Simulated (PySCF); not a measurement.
**NaCl: the SCF solver's settings**

The same problem is solved with other solver options, one edit a run.

The runs use PySCF 2.14.0; method and basis as typed in the scripts.

1 further run of the same task is left out (it didn't finish).

### Step 1. Starting geometry

NaCl: 2 atoms, charge 0, spin multiplicity 1.

Bond lengths: Na1–Cl2 2.367 Å.

### Step 2. Base script

input.py

```python
from pyscf import gto, scf, mp

mol = gto.M(
    atom='Na 0 0 0; Cl 0 0 2.367',
    basis='crenbl',
    ecp={'Na': 'crenbl', 'Cl': 'crenbl'},
    charge=0,
    spin=0,
    verbose=4,
)
mf = scf.RHF(mol)
mf.kernel()
mp.MP2(mf).kernel()
mf.dip_moment()
print('orbital energies (hartree):', mf.mo_energy[..., max(0, mol.nelec[1]-3):mol.nelec[0]+3].round(4))
```

Launch:

```console
OMP_NUM_THREADS=1 python input.py
```

The log of this run is left out.

It gives: E(SCF) = -62.250317 Eh, 9 cycles, E(MP2) − E(SCF) = -0.16268 Eh, μ = 10.29 D (of the SCF density).

The bond length is a typed value, not an optimised one.

### Step 3. Smearing width 0.001 hartree

Variant 1 changes smearing width: none → 0.001 hartree; step after the SCF: mp2 → none.

Changes to input.py since step 2:

```diff
@@ -1,2 +1,2 @@
-from pyscf import gto, scf, mp
+from pyscf import gto, scf
 
@@ -11,4 +11,4 @@
 mf = scf.RHF(mol)
+mf = scf.addons.smearing_(mf, sigma=0.001, method='fermi')
 mf.kernel()
-mp.MP2(mf).kernel()
 mf.dip_moment()
```

Launch:

```console
OMP_NUM_THREADS=1 python input.py
```

What it wrote:

```text
PySCF version 2.14.0

[INPUT] verbose = 4
[INPUT] num. atoms = 2
[INPUT] num. electrons = 16
[INPUT] charge = 0
[INPUT] spin (= nelec alpha-beta = 2S) = 0
[INPUT] symmetry False subgroup None
[INPUT] Mole.unit = angstrom
[INPUT] Symbol           X                Y                Z      unit          X                Y                Z       unit  Magmom
[INPUT]  1 Na     0.000000000000   0.000000000000   0.000000000000 AA    0.000000000000   0.000000000000   0.000000000000 Bohr   0.0
[INPUT]  2 Cl     0.000000000000   0.000000000000   2.367000000000 AA    0.000000000000   0.000000000000   4.472981736846 Bohr   0.0

nuclear repulsion = 14.0845645492015
number of shells = 18
number of NR pGTOs = 34
number of NR cGTOs = 34
basis = crenbl
ecp = {'Na': 'crenbl', 'Cl': 'crenbl'}

******** <class 'pyscf.scf.smearing.SmearingRHF'> ********
method = SmearingRHF
initial guess = minao
damping factor = 0
level_shift factor = 0
DIIS = <class 'pyscf.scf.diis.CDIIS'>
diis_start_cycle = 1
diis_space = 8
diis_damp = 0
SCF conv_tol = 1e-09
SCF conv_tol_grad = None
SCF max_cycles = 50
direct_scf = True
direct_scf_tol = 1e-13
Set gradient conv threshold to 3.16228e-05
Initial guess from minao.
init E= -43.4456872665078
    sigma = 0.001  Optimized mu = -0.234993183316  entropy = -0
    Total E(T) = -62.2266377760575  Free energy = -62.2266377760575  E0 = -62.2266377760575
cycle= 1 E= -62.2266377760575  delta_E= -18.8  |g|= 0.382  |ddm|= 1.84
    sigma = 0.001  Optimized mu = -0.13245968503  entropy = -0
    Total E(T) = -62.2495633454185  Free energy = -62.2495633454185  E0 = -62.2495633454185
cycle= 2 E= -62.2495633454185  delta_E= -0.0229  |g|= 0.0535  |ddm|= 0.377
    sigma = 0.001  Optimized mu = -0.272061767955  entropy = -0
    Total E(T) = -62.250246365928  Free energy = -62.250246365928  E0 = -62.250246365928
cycle= 3 E= -62.250246365928  delta_E= -0.000683  |g|= 0.012  |ddm|= 0.0801
    sigma = 0.001  Optimized mu = -0.270779507654  entropy = -0
    Total E(T) = -62.2503100261479  Free energy = -62.2503100261479  E0 = -62.2503100261479
cycle= 4 E= -62.2503100261479  delta_E= -6.37e-05  |g|= 0.00202  |ddm|= 0.0195
    sigma = 0.001  Optimized mu = -0.26963890463  entropy = -0
    Total E(T) = -62.2503169840199  Free energy = -62.2503169840199  E0 = -62.2503169840199
cycle= 5 E= -62.2503169840199  delta_E= -6.96e-06  |g|= 0.000395  |ddm|= 0.00838
    sigma = 0.001  Optimized mu = -0.26964686955  entropy = -0
    Total E(T) = -62.2503174384034  Free energy = -62.2503174384034  E0 = -62.2503174384034
cycle= 6 E= -62.2503174384034  delta_E= -4.54e-07  |g|= 0.000138  |ddm|= 0.00175
    sigma = 0.001  Optimized mu = -0.269563280475  entropy = -0
    Total E(T) = -62.2503174763924  Free energy = -62.2503174763924  E0 = -62.2503174763924
cycle= 7 E= -62.2503174763924  delta_E= -3.8e-08  |g|= 2.24e-05  |ddm|= 0.00054
    sigma = 0.001  Optimized mu = -0.269560292076  entropy = -0
    Total E(T) = -62.2503174781434  Free energy = -62.2503174781434  E0 = -62.2503174781434
cycle= 8 E= -62.2503174781434  delta_E= -1.75e-09  |g|= 1.36e-06  |ddm|= 0.000155
    sigma = 0.001  Optimized mu = -0.26956006294  entropy = -0
    Total E(T) = -62.2503174781531  Free energy = -62.2503174781531  E0 = -62.2503174781531
cycle= 9 E= -62.2503174781531  delta_E= -9.69e-12  |g|= 1.46e-07  |ddm|= 1.59e-05
    sigma = 0.001  Optimized mu = -0.269560082241  entropy = -0
    Total E(T) = -62.2503174781531  Free energy = -62.2503174781531  E0 = -62.2503174781531
Extra cycle  E= -62.2503174781531  delta_E= -7.11e-14  |g|= 4.3e-08  |ddm|= 9.2e-07
converged SCF energy = -62.2503174781531
Dipole moment(X, Y, Z, Debye): -0.00000,  0.00000, -10.29172
orbital energies (hartree): [-0.3414 -0.3292 -0.3292  0.0061  0.151   0.792 ]
```

Run time: 0.66 s. Hardware: 1 thread of Arm Neoverse V1, shared host.

Outcome: E(SCF) = -62.250317 Eh (no change), 9 cycles, μ = 10.29 D.

The energy is that at the smeared occupations, without the entropy term.

### Step 4. DIIS space off

Variant 2 changes DIIS space: default → off.

Changes to input.py since step 2:

```diff
@@ -11,2 +11,3 @@
 mf = scf.RHF(mol)
+mf.diis = False
 mf.kernel()
```

Launch:

```console
OMP_NUM_THREADS=1 python input.py
```

What it wrote (excerpt; [...] marks lines left out):

```text
[lines on the frontier levels of each cycle are left out]
[... 20 set-up lines left out, the same as in an earlier log ...]
******** <class 'pyscf.scf.hf.RHF'> ********
method = RHF
[... 3 set-up lines left out, the same as in an earlier log ...]
DIIS disabled
[... 7 set-up lines left out, the same as in an earlier log ...]
init E= -43.4456872665078
cycle= 1 E= -62.2266377760575  delta_E= -18.8  |g|= 0.655  |ddm|= 1.84
cycle= 2 E= -62.2495633454185  delta_E= -0.0229  |g|= 0.0615  |ddm|= 0.377
cycle= 3 E= -62.250252489119  delta_E= -0.000689  |g|= 0.0113  |ddm|= 0.0781
cycle= 4 E= -62.2503097188076  delta_E= -5.72e-05  |g|= 0.00402  |ddm|= 0.0219
cycle= 5 E= -62.2503162581566  delta_E= -6.54e-06  |g|= 0.00106  |ddm|= 0.00703
cycle= 6 E= -62.2503172534731  delta_E= -9.95e-07  |g|= 0.00048  |ddm|= 0.00228
cycle= 7 E= -62.2503174337431  delta_E= -1.8e-07  |g|= 0.000169  |ddm|= 0.000954
cycle= 8 E= -62.2503174691362  delta_E= -3.54e-08  |g|= 8.06e-05  |ddm|= 0.000387
cycle= 9 E= -62.2503174763037  delta_E= -7.17e-09  |g|= 3.33e-05  |ddm|= 0.000178
cycle= 10 E= -62.2503174777723  delta_E= -1.47e-09  |g|= 1.55e-05  |ddm|= 7.83e-05
cycle= 11 E= -62.2503174780746  delta_E= -3.02e-10  |g|= 6.79e-06  |ddm|= 3.6e-05
Extra cycle  E= -62.2503174781369  delta_E= -6.23e-11  |g|= 3.11e-06  |ddm|= 1.62e-05
converged SCF energy = -62.2503174781369

******** <class 'pyscf.mp.mp2.RMP2'> ********
nocc = 8, nmo = 34
E(RMP2) = -62.4130017751263  E_corr = -0.162684296989394
E(SCS-RMP2) = -62.4106922134295  E_corr = -0.160374735292567
E_corr(same-spin) = -0.0402074089554298
E_corr(oppo-spin) = -0.122476888033964
Dipole moment(X, Y, Z, Debye):  0.00000, -0.00000, -10.29178
orbital energies (hartree): [-0.3414 -0.3292 -0.3292  0.0061  0.151   0.792 ]
```

Run time: 0.88 s. Hardware: 1 thread of Arm Neoverse V1, shared host.

This run: E(SCF) = -62.250317 Eh (no change), 11 cycles, E(MP2) − E(SCF) = -0.16268 Eh, μ = 10.29 D (of the SCF density).

### Step 5. Point-group symmetry on

Variant 3 changes point-group symmetry: off → on.

Changes to input.py since step 2:

```diff
@@ -8,2 +8,3 @@
     spin=0,
+    symmetry=True,
     verbose=4,
```

Launch:

```console
OMP_NUM_THREADS=1 python input.py
```

What it wrote (excerpt; [...] marks lines left out):

```text
[lines on the frontier levels of each cycle are left out]
[... 7 set-up lines left out, the same as in an earlier log ...]
[INPUT] symmetry True subgroup None
[... 6 set-up lines left out, the same as in an earlier log ...]
point group symmetry = Coov
symmetry origin: [0.         0.         2.71573891]
symmetry axis x: [1. 0. 0.]
symmetry axis y: [0. 1. 0.]
symmetry axis z: [0. 0. 1.]
num. orbitals of irrep A1 = 18
num. orbitals of irrep E1x = 8
num. orbitals of irrep E1y = 8
[... 6 set-up lines left out, the same as in an earlier log ...]
******** <class 'pyscf.scf.hf_symm.SymAdaptedRHF'> ********
method = SymAdaptedRHF
[... 12 set-up lines left out, the same as in an earlier log ...]
Freeze 0 electrons in irreps []
    16 free electrons in irreps A1 E1x E1y
[... 2 set-up lines left out, the same as in an earlier log ...]
init E= -43.4456872665078
cycle= 1 E= -62.2266377760575  delta_E= -18.8  |g|= 0.655  |ddm|= 1.84
cycle= 2 E= -62.2495633454185  delta_E= -0.0229  |g|= 0.0615  |ddm|= 0.377
cycle= 3 E= -62.2502463659279  delta_E= -0.000683  |g|= 0.0125  |ddm|= 0.0801
cycle= 4 E= -62.250310026148  delta_E= -6.37e-05  |g|= 0.00281  |ddm|= 0.0195
cycle= 5 E= -62.2503169840199  delta_E= -6.96e-06  |g|= 0.000621  |ddm|= 0.00838
cycle= 6 E= -62.2503174384035  delta_E= -4.54e-07  |g|= 0.000192  |ddm|= 0.00175
cycle= 7 E= -62.2503174763924  delta_E= -3.8e-08  |g|= 3.53e-05  |ddm|= 0.00054
cycle= 8 E= -62.2503174781433  delta_E= -1.75e-09  |g|= 2.56e-06  |ddm|= 0.000155
cycle= 9 E= -62.250317478153  delta_E= -9.71e-12  |g|= 2.62e-07  |ddm|= 1.59e-05
Extra cycle  E= -62.2503174781532  delta_E= -1.56e-13  |g|= 7.99e-08  |ddm|= 9.2e-07
converged SCF energy = -62.2503174781532

******** <class 'pyscf.mp.mp2.RMP2'> ********
nocc = 8, nmo = 34
E(RMP2) = -62.4130018888258  E_corr = -0.162684410672569
E(SCS-RMP2) = -62.4106923190589  E_corr = -0.160374840905666
E_corr(same-spin) = -0.040207444501635
E_corr(oppo-spin) = -0.122476966170934
Dipole moment(X, Y, Z, Debye):  0.00000,  0.00000, -10.29172
orbital energies (hartree): [-0.3414 -0.3292 -0.3292  0.0061  0.151   0.792 ]
```

Run time: 0.78 s. Hardware: 1 thread of Arm Neoverse V1, shared host.

Result: E(SCF) = -62.250317 Eh (no change), 9 cycles, E(MP2) − E(SCF) = -0.16268 Eh, μ = 10.29 D (of the SCF density).

### Step 6. Initial guess 1e

Variant 4 changes initial guess: minao → 1e.

Changes to input.py since step 2:

```diff
@@ -11,2 +11,3 @@
 mf = scf.RHF(mol)
+mf.init_guess = '1e'
 mf.kernel()
```

Launch:

```console
OMP_NUM_THREADS=1 python input.py
```

What it wrote (excerpt; [...] marks lines left out):

```text
[lines on the frontier levels of each cycle are left out]
[... 22 set-up lines left out, the same as in an earlier log ...]
initial guess = 1e
[... 12 set-up lines left out, the same as in an earlier log ...]
Initial guess from hcore.
init E= -35.3090081658283
cycle= 1 E= -13.73721352678  delta_E= 21.6  |g|= 2.42  |ddm|= 23.2
cycle= 2 E= -22.4486363695445  delta_E= -8.71  |g|= 14.9  |ddm|= 24.4
cycle= 3 E= -23.719334560272  delta_E= -1.27  |g|= 14.3  |ddm|= 1.12
cycle= 4 E= -25.8218789449931  delta_E= -2.1  |g|= 13.2  |ddm|= 1.98
cycle= 5 E= -26.1060785219911  delta_E= -0.284  |g|= 13.1  |ddm|= 0.342
cycle= 6 E= -26.1076872064747  delta_E= -0.00161  |g|= 13.1  |ddm|= 0.00077
cycle= 7 E= -28.0956650921824  delta_E= -1.99  |g|= 12.1  |ddm|= 1.68
cycle= 8 E= -28.5558143222453  delta_E= -0.46  |g|= 11.8  |ddm|= 0.448
cycle= 9 E= -32.3512251362441  delta_E= -3.8  |g|= 10.1  |ddm|=  2.9
cycle= 10 E= -12.1076235648816  delta_E= 20.2  |g|= 4.12  |ddm|= 20.1
cycle= 11 E= -60.9818239583979  delta_E= -48.9  |g|= 3.65  |ddm|= 18.6
cycle= 12 E= -60.8181818839046  delta_E= 0.164  |g|= 2.95  |ddm|= 2.52
cycle= 13 E= -60.5867598808163  delta_E= 0.231  |g|= 2.84  |ddm|= 1.15
cycle= 14 E= -60.5481520089498  delta_E= 0.0386  |g|= 2.77  |ddm|= 0.421
cycle= 15 E= -61.6505279837581  delta_E= -1.1  |g|= 1.75  |ddm|= 2.81
cycle= 16 E= -62.2130443255328  delta_E= -0.563  |g|= 0.306  |ddm|= 2.08
cycle= 17 E= -62.2490597566075  delta_E= -0.036  |g|= 0.0402  |ddm|= 0.517
cycle= 18 E= -62.2502264180186  delta_E= -0.00117  |g|= 0.0105  |ddm|= 0.0967
cycle= 19 E= -62.2503159769438  delta_E= -8.96e-05  |g|= 0.000933  |ddm|= 0.0302
cycle= 20 E= -62.2503174328978  delta_E= -1.46e-06  |g|= 0.000177  |ddm|= 0.00439
cycle= 21 E= -62.2503174778135  delta_E= -4.49e-08  |g|= 2.73e-05  |ddm|= 0.000946
cycle= 22 E= -62.250317478151  delta_E= -3.37e-10  |g|= 2.58e-06  |ddm|= 6.29e-05
Extra cycle  E= -62.2503174781529  delta_E= -1.96e-12  |g|= 7.94e-07  |ddm|= 3.93e-06
converged SCF energy = -62.2503174781529

******** <class 'pyscf.mp.mp2.RMP2'> ********
nocc = 8, nmo = 34
E(RMP2) = -62.4130018874506  E_corr = -0.162684409297629
E(SCS-RMP2) = -62.4106923173599  E_corr = -0.160374839207
E_corr(same-spin) = -0.0402074445578715
E_corr(oppo-spin) = -0.122476964739758
Dipole moment(X, Y, Z, Debye):  0.00000, -0.00000, -10.29172
orbital energies (hartree): [-0.3414 -0.3292 -0.3292  0.0061  0.151   0.792 ]
```

It took 0.82 s on 1 thread of Arm Neoverse V1, shared host.

Outcome: E(SCF) = -62.250317 Eh (no change), 22 cycles, E(MP2) − E(SCF) = -0.16268 Eh, μ = 10.29 D (of the SCF density).

### Step 7. Level shift 1 hartree

Variant 5 changes level shift: none → 1 hartree.

Changes to input.py since step 2:

```diff
@@ -11,2 +11,3 @@
 mf = scf.RHF(mol)
+mf.level_shift = 1.0
 mf.kernel()
```

Launch:

```console
OMP_NUM_THREADS=1 python input.py
```

What it wrote (excerpt; [...] marks lines left out):

```text
[lines on the frontier levels of each cycle are left out]
[... 24 set-up lines left out, the same as in an earlier log ...]
level_shift factor = 1.0
[... 11 set-up lines left out, the same as in an earlier log ...]
init E= -43.4456872665078
cycle= 1 E= -62.1831481862141  delta_E= -18.7  |g|= 1.35  |ddm|= 1.82
cycle= 2 E= -62.2428206866429  delta_E= -0.0597  |g|= 0.162  |ddm|= 0.241
cycle= 3 E= -62.2477106572411  delta_E= -0.00489  |g|= 0.0613  |ddm|= 0.0908
cycle= 4 E= -62.2492930105546  delta_E= -0.00158  |g|= 0.0351  |ddm|= 0.0585
cycle= 5 E= -62.2499196392616  delta_E= -0.000627  |g|= 0.0196  |ddm|= 0.0443
cycle= 6 E= -62.2501319556111  delta_E= -0.000212  |g|= 0.0118  |ddm|= 0.0301
cycle= 7 E= -62.2502242628959  delta_E= -9.23e-05  |g|= 0.00759  |ddm|= 0.0243
cycle= 8 E= -62.2502662086978  delta_E= -4.19e-05  |g|= 0.00524  |ddm|= 0.0174
cycle= 9 E= -62.250289036069  delta_E= -2.28e-05  |g|= 0.00375  |ddm|= 0.0134
cycle= 10 E= -62.2503013764851  delta_E= -1.23e-05  |g|= 0.00276  |ddm|= 0.00966
[... 6 lines of further cycles left out ...]
cycle= 17 E= -62.2503172181474  delta_E= -2.11e-07  |g|= 0.000351  |ddm|= 0.000942
cycle= 18 E= -62.2503173348299  delta_E= -1.17e-07  |g|= 0.000262  |ddm|= 0.000678
cycle= 19 E= -62.2503173993244  delta_E= -6.45e-08  |g|= 0.000196  |ddm|= 0.000494
cycle= 20 E= -62.250317434739  delta_E= -3.54e-08  |g|= 0.000146  |ddm|= 0.00036
cycle= 21 E= -62.2503174542629  delta_E= -1.95e-08  |g|= 0.000109  |ddm|= 0.000264
cycle= 22 E= -62.250317464995  delta_E= -1.07e-08  |g|= 8.08e-05  |ddm|= 0.000194
cycle= 23 E= -62.2503174709048  delta_E= -5.91e-09  |g|= 6e-05  |ddm|= 0.000143
cycle= 24 E= -62.250317474157  delta_E= -3.25e-09  |g|= 4.45e-05  |ddm|= 0.000105
cycle= 25 E= -62.2503174759484  delta_E= -1.79e-09  |g|= 3.31e-05  |ddm|= 7.73e-05
cycle= 26 E= -62.2503174769357  delta_E= -9.87e-10  |g|= 2.45e-05  |ddm|= 5.69e-05
Extra cycle  E= -62.2503174779474  delta_E= -1.01e-09  |g|= 1.12e-05  |ddm|= 0.000104
converged SCF energy = -62.2503174779474

******** <class 'pyscf.mp.mp2.RMP2'> ********
nocc = 8, nmo = 34
E(RMP2) = -62.4130022073507  E_corr = -0.162684729403277
E(SCS-RMP2) = -62.4106926122905  E_corr = -0.160375134343102
E_corr(same-spin) = -0.0402075472394193
E_corr(oppo-spin) = -0.122477182163858
Dipole moment(X, Y, Z, Debye):  0.00000,  0.00000, -10.29156
orbital energies (hartree): [-0.3414 -0.3292 -0.3292  0.0061  0.151   0.792 ]
```

It took 0.89 s on 1 thread of Arm Neoverse V1, shared host.

Outcome: E(SCF) = -62.250317 Eh (no change), 26 cycles, E(MP2) − E(SCF) = -0.16268 Eh, μ = 10.29 D (of the SCF density).

### Step 8. Side by side

```csv
run,E(SCF) (hartree),from base (eV),cycles,gap (eV),SCF dipole (D),after the SCF
base,-62.250317,0,9,9.12,10.29,MP2 correlation -4.427 eV
smearing width 0.001 hartree,-62.250317,0.0000,9,n/a,10.29,n/a
DIIS space off,-62.250317,0.0000,11,9.12,10.29,MP2 correlation -4.427 eV
point-group symmetry on,-62.250317,0.0000,9,9.12,10.29,MP2 correlation -4.427 eV
initial guess 1e,-62.250317,0.0000,22,9.12,10.29,MP2 correlation -4.427 eV
level shift 1 hartree,-62.250317,0.0000,26,9.12,10.29,MP2 correlation -4.427 eV
```

Wall time on 1 thread of Arm Neoverse V1, shared host, start-up included: base 0.83 s; smearing width 0.001 hartree 0.66 s; DIIS space off 0.88 s; point-group symmetry on 0.78 s; initial guess 1e 0.82 s; level shift 1 hartree 0.89 s.

Distance from each run's final energy (log10 hartree) by cycle:

```csv
run,cycle 1,cycle 2,cycle 3,cycle 5,cycle 8,cycle 12
base,-1.6,-3.1,-4.1,-6.3,< -11,done
smearing width 0.001 hartree,-1.6,-3.1,-4.1,-6.3,< -11,done
DIIS space off,-1.6,-3.1,-4.2,-5.9,-8.0,done
point-group symmetry on,-1.6,-3.1,-4.1,-6.3,< -11,done
initial guess 1e,1.7,1.6,1.6,1.6,1.5,0.2
level shift 1 hartree,-1.2,-2.1,-2.6,-3.4,-4.3,-5.3
```

What this shows: With smearing width 0.001 hartree or DIIS space off or point-group symmetry on or initial guess 1e or level shift 1 hartree the SCF ends at the base energy. The base needs 9 cycles and the run with level shift 1 hartree needs 26.
